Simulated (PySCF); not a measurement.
The group X on formyl-X is varied. Isolated molecules, 0 K electronic values unless said otherwise. One relaxed conformer stands for each flexible species; it need not be the lowest. Strings in code marks are SMILES.

Excitations are Tamm–Dancoff values on a coarser integration grid. The basis has no diffuse functions, so Rydberg states are missing or too high.

A: X = cyclopropyl
B: X = borono (`O=CB(O)O`)
C: X = H (`C=O`)
D: X = amino (`NC=O`)
E: X = methyl
F: X = hydroxy (`O=CO` (O–C–O–H torsion 0°))

Task: Order them by HOMO–LUMO gap (lowest first) at the level M06-2X/def2-TZVP // B3LYP-D3(BJ)/def2-TZVP (PySCF 2.14.0).

Result: B (8.16 eV), C (9.38 eV), A (9.48 eV), E (9.60 eV), D (10.84 eV), F (11.27 eV)
